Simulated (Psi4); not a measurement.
# [C3H3]+ (SMILES c1c[cH+]1) at wB97X-D/def2-SVPD (sweep point 2)

Aim: the vertical singlet–triplet gap of [C3H3]+ at wB97X-D/def2-SVPD (sweep point 2), from 2 runs. Input form: a Python script.

The calculation is run with Psi4 1.11.

### 1 Starting point

[C3H3]+: 6 atoms, total charge +1, spin state singlet. As SMILES, `c1c[cH+]1`. Geometry: relaxed at GFN2-xTB.

Bond lengths: C1–C2 1.378 Å, C1–C3 1.378 Å, C2–C3 1.378 Å, C1–H4 1.073 Å, C2–H5 1.073 Å, C3–H6 1.074 Å. Angles: C1–C2–C3 60.0°, C2–C1–C3 60.0°, C1–C3–C2 60.0°, C1–C2–H5 150.2°, C3–C2–H5 149.8°, C2–C1–H4 149.9°, C3–C1–H4 150.0°, C1–C3–H6 149.9°, C2–C3–H6 150.1°.

### 2 The energy at wB97X-D/def2-SVPD (sweep point 2)

The input, calc.py:

```python
import psi4

psi4.set_memory(1600000000)
psi4.set_num_threads(1)
psi4.core.set_output_file('c3h3.out', False)

mol = psi4.geometry("""
1 1
C     -0.725910    -0.089840    -0.313190
C      0.609880     0.210450    -0.465460
C      0.115570    -0.120790     0.777310
H     -1.705470    -0.208980    -0.735780
H      1.435560     0.494820    -1.089740
H      0.270370    -0.285670     1.826850
symmetry c1
""")

psi4.set_options(dict(basis='def2-SVPD', puream=True, scf_type='pk', dft_radial_points=99, dft_spherical_points=590))

E, wfn = psi4.energy("wb97x-d", molecule=mol, return_wfn=True)
print(f'wb97x-d energy: {E:.10f} Eh')
```

Launch:

```bash
$ python calc.py
```

c3h3.out:

```text
[...]
  Running in c1 symmetry.
[...]
  Nuclear repulsion =   58.886584929216035
[...]
  Multiplicity = 1
[...]
  Nalpha       = 10
  Nbeta        = 10
[...]
    Number of basis functions: 84
[...]
   @RKS iter   1:  -115.58320477917272   -1.36502e-01   2.46218e-03 DIIS/ADIIS
[...]
   @RKS iter   6:  -115.60639101550183   -5.79578e-09   9.31174e-07 DIIS
[...]
    Orbital Energies [Eh]
    ---------------------
    Doubly Occupied:
       1A    -10.643253     2A    -10.642315     3A    -10.642286
       4A     -1.310638     5A     -0.949125     6A     -0.949024
       7A     -0.891785     8A     -0.743653     9A     -0.724334
      10A     -0.724009
[...]
  @RKS Final Energy:  -115.60639101550183
   => Energetics <=
    Nuclear Repulsion Energy =             58.8865849292160348
    One-Electron Energy =                -264.6245134384686253
    Two-Electron Energy =                 101.7840304983770778
    DFT Exchange-Correlation Energy =     -11.6517144475296828
    Empirical Dispersion Energy =          -0.0007785570966367
    VV10 Nonlocal Energy =                  0.0000000000000000
    Total Energy =                       -115.6063910155018277
[...]
 Multipole Moments:
 ------------------------------------------------------------------------------------
     Multipole            Electronic (a.u.)      Nuclear  (a.u.)        Total (a.u.)
 ------------------------------------------------------------------------------------
 L = 1.  Multiply by 2.5417464519 to convert [e a0] to [Debye]
 Dipole X            :         -0.0003948            0.0007956            0.0004008
 Dipole Y            :         -0.0002389            0.0003027            0.0000638
 Dipole Z            :         -0.0012507            0.0023091            0.0010584
 Magnitude           :                                                    0.0011335
[...]
```

Standard output:

```text
wb97x-d energy: -115.6063910155 Eh
```

Run time: 8.7 s. Hardware: 1 thread of AMD EPYC 9R45 (Zen 5), shared host; peak memory 0.75 GiB.

### 3 The triplet, same level

The input, run.py:

```python
import psi4

psi4.set_memory('1600 MB')
psi4.set_num_threads(1)
psi4.set_output_file('psi4.out', False)

m = psi4.geometry("""
1 3
C     -0.725910    -0.089840    -0.313190
C      0.609880     0.210450    -0.465460
C      0.115570    -0.120790     0.777310
H     -1.705470    -0.208980    -0.735780
H      1.435560     0.494820    -1.089740
H      0.270370    -0.285670     1.826850
symmetry c1
""")

psi4.set_options({
    'reference': 'uks',
    'puream': True,
    'scf_type': 'pk',
    'dft_radial_points': 99,
    'dft_spherical_points': 590,
    'maxiter': 150,
})

E, wfn = psi4.energy("wb97x-d/def2-SVPD", molecule=m, return_wfn=True)
print(f'wb97x-d/def2-SVPD energy: {E:.10f} Eh')
```

Launch:

```bash
$ python run.py
```

psi4.out:

```text
[...]
  Running in c1 symmetry.
[...]
  Nuclear repulsion =   58.886584929216035
[...]
  Multiplicity = 3
[...]
  Nalpha       = 11
  Nbeta        = 9
[...]
    Number of basis functions: 84
[...]
   @UKS iter   1:  -115.31429767055621    1.32405e-01   2.88942e-03 DIIS/ADIIS
[...]
   @UKS iter  19:  -115.35843921132317   -9.13020e-08   6.78833e-07 DIIS
[...]
   @S^2 Observed:                2.046093059E+00
[...]
    Orbital Energies [Eh]
    ---------------------
    Alpha Occupied:
       1A    -10.671388     2A    -10.649365     3A    -10.648824
       4A     -1.353600     5A     -0.987465     6A     -0.973958
       7A     -0.914440     8A     -0.785545     9A     -0.780913
      10A     -0.744266    11A     -0.485392
    Alpha Virtual:
      12A     -0.239936    13A     -0.077152    14A     -0.072584
      15A     -0.071770    16A     -0.054789    17A     -0.043614
      18A      0.032111    19A      0.035567    20A      0.041248
      21A      0.048961    22A      0.053296    23A      0.097136
      24A      0.114100    25A      0.116261    26A      0.164707
[...]
  @UKS Final Energy:  -115.35843921132317
   => Energetics <=
    Nuclear Repulsion Energy =             58.8865849292160348
    One-Electron Energy =                -264.1165669105614029
    Two-Electron Energy =                 101.5214527910812734
    DFT Exchange-Correlation Energy =     -11.6491314639624512
    Empirical Dispersion Energy =          -0.0007785570966367
    VV10 Nonlocal Energy =                  0.0000000000000000
    Total Energy =                       -115.3584392113231729
[...]
 Multipole Moments:
 ------------------------------------------------------------------------------------
     Multipole            Electronic (a.u.)      Nuclear  (a.u.)        Total (a.u.)
 ------------------------------------------------------------------------------------
 L = 1.  Multiply by 2.5417464519 to convert [e a0] to [Debye]
 Dipole X            :         -0.2046090            0.0007956           -0.2038133
 Dipole Y            :         -0.0246281            0.0003027           -0.0243254
 Dipole Z            :         -0.0912643            0.0023091           -0.0889551
 Magnitude           :                                                    0.2237066
[...]
```

On the terminal:

```text
wb97x-d/def2-SVPD energy: -115.3584392113 Eh
```

Wall time 30 s (1 thread of AMD EPYC 9R45 (Zen 5), shared host); peak memory 0.76 GiB.

### 4 Summary of results

Level: wB97X-D/def2-SVPD (sweep point 2).

| quantity | value |
| --- | --- |
| singlet: total energy | -115.60639 Eh |
| singlet: HOMO energy | -19.70 eV |
| singlet: LUMO energy | -6.00 eV |
| singlet: HOMO–LUMO gap | 13.70 eV |
| singlet: dispersion energy | -2.04 kJ/mol |
| triplet: total energy | -115.35844 Eh |
| triplet: HOMO energy (highest over α and β) | -13.21 eV |
| triplet: LUMO energy (lowest over α and β) | -12.89 eV |
| triplet: dispersion energy | -2.04 kJ/mol |
| triplet: ⟨S²⟩ | 2.046 |
| vertical energy of the triplet above the singlet | 6.747 eV |

What this shows: At this shape the triplet lies 6.75 eV (156 kcal/mol) above the singlet.
